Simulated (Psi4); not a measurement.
# AlH (SMILES [AlH]): SVWN5/def2-TZVPPD

What is the vertical ionisation energy of AlH at SVWN5/def2-TZVPPD? 

Program for the calculation: Psi4 1.11.

2 further runs of the same task are left out: 2 set aside as unsound or not needed.

## 1. The molecule

AlH: 2 atoms, total charge 0, spin state singlet. SMILES: `[AlH]`. The shape is that of a PBE0-D4/def2-TZVP optimisation.

Bond lengths: Al1–H2 1.665 Å.

## 2. Energy and forces at SVWN5/def2-TZVPPD

File alh.xyz:

```xyz
2
AlH
Al     0.000000     0.000000    -0.025640
H      0.000000     0.000000     1.639110
```

File job.py:

```python
import psi4

psi4.set_memory('1600 MB')
psi4.set_num_threads(1)
psi4.set_output_file('run.log', False)

with open('alh.xyz') as f:
    atoms = ''.join(f.readlines()[2:])
geom = psi4.geometry('0 1\n' + atoms + 'symmetry c1')

psi4.set_options({
    'basis': 'def2-TZVPPD',
    'reference': 'rks',
    'puream': True,
    'e_convergence': 1e-09,
    'd_convergence': 1e-08,
    'scf_type': 'pk',
    'dft_radial_points': 99,
    'dft_spherical_points': 590,
})

e_tot, wfn = psi4.gradient('scf', dft_functional={"name": "SVWN5", "x_functionals": {"LDA_X": {}}, "c_functionals": {"LDA_C_VWN": {}}}, return_wfn=True)
psi4.oeprop(wfn, 'MAYER_INDICES', 'LOWDIN_CHARGES', 'WIBERG_LOWDIN_INDICES', title='SCF')
print('gradient / Eh bohr^-1')
print(e_tot.np.round(6))
print(f'energy = {wfn.energy():.10f} Eh')
```

On the command line:

```bash
$ python job.py
```

run.log:

```text
[...]
  Running in c1 symmetry.
[...]
  Nuclear repulsion =    4.132334427817990
[...]
  Multiplicity = 1
[...]
  Nalpha       = 7
  Nbeta        = 7
[...]
    Number of basis functions: 65
[...]
   @RKS iter   1:  -241.87612449036897   -2.81213e-01   4.11522e-03 ADIIS/DIIS
[...]
   @RKS iter   8:  -241.91351933011603   -7.17932e-11   7.45600e-09 DIIS
[...]
    Orbital Energies [Eh]
    ---------------------
    Doubly Occupied:
       1A    -55.121003     2A     -3.918569     3A     -2.551238
       4A     -2.551238     5A     -2.541997     6A     -0.329609
       7A     -0.181282
[...]
  @RKS Final Energy:  -241.91351933011603
   => Energetics <=
    Nuclear Repulsion Energy =              4.1323344278179901
    One-Electron Energy =                -345.5753038466566522
    Two-Electron Energy =                 117.3776780584282449
    DFT Exchange-Correlation Energy =     -17.8482279697055937
    Empirical Dispersion Energy =           0.0000000000000000
    VV10 Nonlocal Energy =                  0.0000000000000000
    Total Energy =                       -241.9135193301160314
[...]
 Multipole Moments:
 ------------------------------------------------------------------------------------
     Multipole            Electronic (a.u.)      Nuclear  (a.u.)        Total (a.u.)
 ------------------------------------------------------------------------------------
 L = 1.  Multiply by 2.5417464519 to convert [e a0] to [Debye]
 Dipole X            :          0.0000000            0.0000000            0.0000000
 Dipole Y            :         -0.0000000            0.0000000           -0.0000000
 Dipole Z            :         -1.6247526            1.5600499           -0.0647027
 Magnitude           :                                                    0.0647027
[...]
  -Total Gradient:
     Atom            X                  Y                   Z
    ------   -----------------  -----------------  -----------------
       1        0.000000000119    -0.000000000145     0.002478780863
       2       -0.000000000119     0.000000000145    -0.002478768501
[...]
```

Standard output:

```text
gradient / Eh bohr^-1
[[ 0.       -0.        0.002479]
 [-0.        0.       -0.002479]]
energy = -241.9135193301 Eh
```

It took 2.7 s on 1 thread of Intel Xeon 6975P-C (Granite Rapids), shared host; peak memory 0.29 GiB.

## 3. The doublet cation: a single-point energy at USVWN5/def2-TZVPPD

alh.xyz is that of step 2.

File run.py:

```python
import psi4

psi4.set_memory(1600000000)
psi4.set_num_threads(1)
psi4.core.set_output_file('run.log', False)

with open('alh.xyz') as f:
    atoms = ''.join(f.readlines()[2:])
mol = psi4.geometry('1 2\n' + atoms + 'symmetry c1')

psi4.set_options({
    'basis': 'def2-TZVPPD',
    'reference': 'uks',
    'puream': True,
    'e_convergence': 1e-09,
    'd_convergence': 1e-08,
    'scf_type': 'pk',
    'dft_radial_points': 99,
    'dft_spherical_points': 590,
    'maxiter': 100,
})

E, wfn = psi4.energy("scf", dft_functional={"name": "SVWN5", "x_functionals": {"LDA_X": {}}, "c_functionals": {"LDA_C_VWN": {}}}, molecule=mol, return_wfn=True)
print(f'total energy {E:.8f} hartree = {E * 27.211386:.5f} eV')
```

On the command line:

```bash
$ python run.py
```

run.log:

```text
[...]
  Running in c1 symmetry.
[...]
  Nuclear repulsion =    4.132334427817990
[...]
  Multiplicity = 2
[...]
  Nalpha       = 7
  Nbeta        = 6
[...]
    Number of basis functions: 65
[...]
   @UKS iter   1:  -241.59023106047874    4.68009e-03   3.09963e-03 DIIS/ADIIS
[...]
   @UKS iter  10:  -241.61105593810774   -2.07478e-12   1.30179e-09 DIIS
[...]
   @S^2 Observed:                7.533727321E-01
[...]
    Orbital Energies [Eh]
    ---------------------
    Alpha Occupied:
       1A    -55.451609     2A     -4.244349     3A     -2.876273
       4A     -2.876273     5A     -2.870557     6A     -0.621908
       7A     -0.475855
    Alpha Virtual:
       8A     -0.349785     9A     -0.349785    10A     -0.221977
      11A     -0.144302    12A     -0.138670    13A     -0.138670
      14A     -0.119255    15A     -0.119255    16A     -0.081256
      17A     -0.030951    18A     -0.023558    19A     -0.023558
      20A      0.011668    21A      0.011668    22A      0.026358
      23A      0.026358    24A      0.035428    25A      0.064452
[...]
  @UKS Final Energy:  -241.61105593810774
   => Energetics <=
    Nuclear Repulsion Energy =              4.1323344278179901
    One-Electron Energy =                -341.2171102479482556
    Two-Electron Energy =                 113.0862785828439314
    DFT Exchange-Correlation Energy =     -17.6125587008213920
    Empirical Dispersion Energy =           0.0000000000000000
    VV10 Nonlocal Energy =                  0.0000000000000000
    Total Energy =                       -241.6110559381077394
[...]
 Multipole Moments:
 ------------------------------------------------------------------------------------
     Multipole            Electronic (a.u.)      Nuclear  (a.u.)        Total (a.u.)
 ------------------------------------------------------------------------------------
 L = 1.  Multiply by 2.5417464519 to convert [e a0] to [Debye]
 Dipole X            :         -0.0000000            0.0000000           -0.0000000
 Dipole Y            :          0.0000000            0.0000000            0.0000000
 Dipole Z            :         -1.6290075            1.5600499           -0.0689576
 Magnitude           :                                                    0.0689576
[...]
```

The script printed:

```text
total energy -241.61105594 hartree = -6574.57170 eV
```

Run time: 2.9 s. Hardware: 1 thread of Intel Xeon 6975P-C (Granite Rapids), shared host; peak memory 0.3 GiB.

## 4. Results

At SVWN5/def2-TZVPPD:

| quantity | value |
| --- | --- |
| singlet AlH: total energy | -241.91352 Eh |
| singlet AlH: dipole moment | 0.16 D |
| singlet AlH: HOMO energy | -4.93 eV |
| singlet AlH: LUMO energy | -2.68 eV |
| singlet AlH: HOMO–LUMO gap | 2.26 eV |
| singlet AlH: largest force on an atom | 0.127 eV/Å |
| doublet cation: total energy | -241.61106 Eh |
| doublet cation: HOMO energy (highest over α and β) | -12.95 eV |
| doublet cation: LUMO energy (lowest over α and β) | -11.56 eV |
| doublet cation: ⟨S²⟩ | 0.753 |
| vertical ionisation energy (to the doublet cation) | 8.230 eV |

In words: Removing an electron at fixed nuclei costs 8.23 eV (794 kJ/mol). The negative HOMO energy of the first species, 4.93 eV, lies 3.30 eV below that difference.
